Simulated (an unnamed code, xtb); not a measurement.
One start, two levels: [ethanol]+ (intended: bonds 1 C–C, 5 C–H, 1 C–O, 1 H–O), every atom displaced at random, sigma 0.20 A.

```xyz
9

C     -0.1232    -0.6677     0.5560
C      0.1690    -0.0320    -0.2952
O     -0.3971     1.1825    -1.2683
H      0.5175    -1.5071     1.1880
H     -1.1551    -0.7940     0.9394
H      0.2270     0.4344     1.4002
H      1.3169     0.0817    -1.0434
H     -0.1797    -0.6849    -1.1960
H     -0.3754     1.9872    -0.2808
```
Charge +1, spin multiplicity 2.

With GFN2-xTB (xtb) the first stationary point (minimum) lies 217.9 kcal/mol below the start; the intended bonds are there; point group Cs.

### Question
What does r2SCAN0/def2-TZVP, unrestricted in the unnamed code give from the same start?

### Answer
The same connectivity: the first stationary point (minimum) lies 229.4 kcal/mol below the start; the intended bonds are there; point group Cs.
Bond lengths (Å): C1–C2 1.479, C1–H4 1.085, C1–H5 1.091, C1–H6 1.091, C2–O3 1.342, C2–H7 1.133, C2–H8 1.132, O3–H9 0.976; angles (°): C2–C1–H4 109.7, C2–C1–H5 110.9, C2–C1–H6 111.0, H4–C1–H5 108.3, H4–C1–H6 108.3, H5–C1–H6 108.5, C1–C2–O3 120.4, C1–C2–H7 116.4, C1–C2–H8 116.5, O3–C2–H7 104.5, O3–C2–H8 104.5, H7–C2–H8 89.7, C2–O3–H9 113.7. GFN2-xTB: This xTB method has no spin polarisation; the multiplicity only sets the occupations.
r2SCAN0: Another start of this set ends 1.16 kcal/mol lower at this level (same bonds; that end against this one: C–C 1.73 against 1.48 Å; C–H 1.08/1.09 against 1.09/1.13 Å; sorted bond angles differing by up to 25°; C–C–O–H torsions 93° against 0°, perhaps another electronic state; C1).
r2SCAN0: <S²> = 0.76. Bonds are judged by distance (1.2 times the sum of covalent radii, 1.32 for bridging hydrogen, 1.5 where pieces are held stiffly; atoms across a flat four-ring of two O, N, S or halogen bridges, and doubly bridged s-block atoms, are not joined).
